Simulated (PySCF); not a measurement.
**C2H6B (SMILES [BH]CC): UPBE0/def2-TZVP**

Aim: the vertical ionisation energy of C2H6B at UPBE0/def2-TZVP, from 2 runs. The job is set up through a Python script.

The results are computed with PySCF 2.14.0.

**1. The structure to begin with**

C2H6B has 9 atoms, charge 0, and is taken as a doublet. As SMILES, `[BH]CC`. The coordinates come from a PBE0-D4/def2-TZVP relaxation. This is one conformer, not always the lowest.

Bond lengths: B1–C2 1.537 Å, C2–C3 1.524 Å, B1–H4 1.197 Å, C2–H5 1.103 Å, C2–H6 1.103 Å, C3–H7 1.093 Å, C3–H8 1.092 Å, C3–H9 1.092 Å. Some angles: B1–C2–C3 119.1°, B1–C2–H5 105.7°, B1–C2–H6 105.7°, C3–C2–H5 110.9°, C3–C2–H6 110.9°, C2–B1–H4 127.6°, C2–C3–H7 111.8°, C2–C3–H8 110.9°, C2–C3–H9 110.9°, H5–C2–H6 103.0°.

**2. The energy at UPBE0/def2-TZVP**

The input, run.py:

```python
from pyscf import gto, dft

mol = gto.M(
    atom='''
B     -1.415300     0.517300    -0.623600
C      0.077500     0.346900    -0.300600
C      0.504700    -0.731500     0.688600
H     -1.915600     1.307200    -1.370300
H      0.580700     0.211000    -1.273200
H      0.428600     1.341200     0.024500
H      1.588300    -0.746200     0.828800
H      0.197300    -1.721000     0.344100
H      0.042200    -0.571000     1.664600
''',
    verbose=3,
    max_memory=1860,
    basis='def2-tzvp',
    spin=1,
    charge=0,
)

mf = dft.UKS(mol, xc='pbe0')
mf.conv_tol = 1e-10
mf.grids.level = 1
mf.kernel()
if not mf.converged:
    mf = mf.newton().run(mf.mo_coeff, mf.mo_occ)

etot = mf.e_tot
print('E(%s) = %.9f' % ('PBE0', etot))
```

Run with:

```sh
$ OMP_NUM_THREADS=1 python run.py
```

The log of the run:

```text
WARN: HOMO -0.147062377081888 >= LUMO -0.147062377081884

converged SCF energy = -104.473560263598  <S^2> = 0.75204543  2S+1 = 2.0020444
E(PBE0) = -104.473560264
```

Wall time 13 s (1 thread of Arm Neoverse V1, shared host); peak memory 0.53 GiB.

**3. The singlet cation, same level**

The input, mol.xyz:

```xyz
9

B     -1.415300     0.517300    -0.623600
C      0.077500     0.346900    -0.300600
C      0.504700    -0.731500     0.688600
H     -1.915600     1.307200    -1.370300
H      0.580700     0.211000    -1.273200
H      0.428600     1.341200     0.024500
H      1.588300    -0.746200     0.828800
H      0.197300    -1.721000     0.344100
H      0.042200    -0.571000     1.664600
```

The input, calc.py:

```python
from pyscf import gto, dft

mol = gto.M(
    atom='mol.xyz',
    spin=0,
    max_memory=1860,
    basis='def2-tzvp',
    charge=1,
    verbose=3,
)

mf = dft.RKS(mol)
mf.xc = 'pbe0'
mf.conv_tol = 1e-10
mf.grids.level = 1
mf.kernel()
if not mf.converged:
    mf = mf.newton().run(mf.mo_coeff, mf.mo_occ)

energy = mf.e_tot
print('E = %.10f Eh' % energy)
```

Run with:

```sh
$ OMP_NUM_THREADS=1 python calc.py
```

The log of the run:

```text
converged SCF energy = -104.182059000178
E = -104.1820590002 Eh
```

Run time: 7.2 s. Hardware: 1 thread of Arm Neoverse V1, shared host; peak memory 0.52 GiB.

**4. Outcome**

At UPBE0/def2-TZVP:

| quantity | value |
| --- | --- |
| doublet C2H6B: total energy | -104.47356 Eh |
| doublet C2H6B: dipole moment | 1.21 D |
| doublet C2H6B: HOMO energy (highest over α and β) | -5.44 eV |
| doublet C2H6B: LUMO energy (lowest over α and β) | -1.52 eV |
| doublet C2H6B: ⟨S²⟩ | 0.752 |
| singlet cation: total energy | -104.18206 Eh |
| singlet cation: HOMO energy | -15.44 eV |
| singlet cation: LUMO energy | -10.13 eV |
| singlet cation: HOMO–LUMO gap | 5.31 eV |
| vertical ionisation energy (to the singlet cation) | 7.932 eV |

**Reading.** Removing an electron at fixed nuclei costs 7.93 eV (183 kcal/mol). Only the singlet of the ionised species was computed; a triplet could lie lower. Mulliken charges (doublet C2H6B) run from -0.33 on C3 to +0.13 on H5; they depend strongly on the basis.
